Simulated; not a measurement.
# CH3FO2: where a starting geometry ends

The starting geometry of this gas-phase triplet was optimised with GFN2-xTB as a singlet; its bonds are those of `OC(O)F`.

```xyz
7

C    -0.2389   -0.5547   -0.6931
F    -0.5226   -1.2330   -1.8773
O    -0.3375   -1.4337    0.3348
O     0.9621    0.0601   -0.8348
H     0.2973   -2.1573    0.2384
H    -1.0096    0.2132   -0.5646
H     1.6557   -0.5795   -1.0514
```

**Question.** Predict what it relaxes into with B3LYP-D3(BJ)/def2-SVP.

**Answer.** It loosens into CHFO2 + H2, which stay close as a complex. Contacts that open: O3–H5 (0.97 → 2.50 Å), O4–H7 (0.97 → 2.49 Å). Contacts that close: H5–H7 (2.45 → 0.76 Å).

The energy falls by 2.92 eV over 21 steps:

```json
{"step": "1", "E − E(last) (eV)": "2.917"}
{"step": "3", "E − E(last) (eV)": "1.393"}
{"step": "5", "E − E(last) (eV)": "0.678"}
{"step": "8", "E − E(last) (eV)": "0.214"}
{"step": "10", "E − E(last) (eV)": "0.093"}
{"step": "12", "E − E(last) (eV)": "0.028"}
{"step": "14", "E − E(last) (eV)": "0.015"}
{"step": "17", "E − E(last) (eV)": "0.003"}
{"step": "19", "E − E(last) (eV)": "0.001"}
{"step": "21", "E − E(last) (eV)": "0.000"}
```

Final geometry (Å):

```xyz
7

C    -0.5408   -0.3622   -0.7883
F    -0.7400   -1.0788   -1.9335
O    -0.6498   -1.0880    0.3267
O     0.5927    0.3428   -0.7848
H     1.5480   -2.2031   -0.0731
H    -1.3810    0.4079   -0.7361
H     1.9775   -1.7035   -0.4590
```

The end wasn't checked by frequencies. Open shells are spin-unrestricted. The triplet needn't be the ground state. Run with an electronic-structure code, 5.4 min on 1 thread of Intel(R) Xeon(R) Processor @ 2.50GHz (Skylake/Cascade Lake) (shared host).
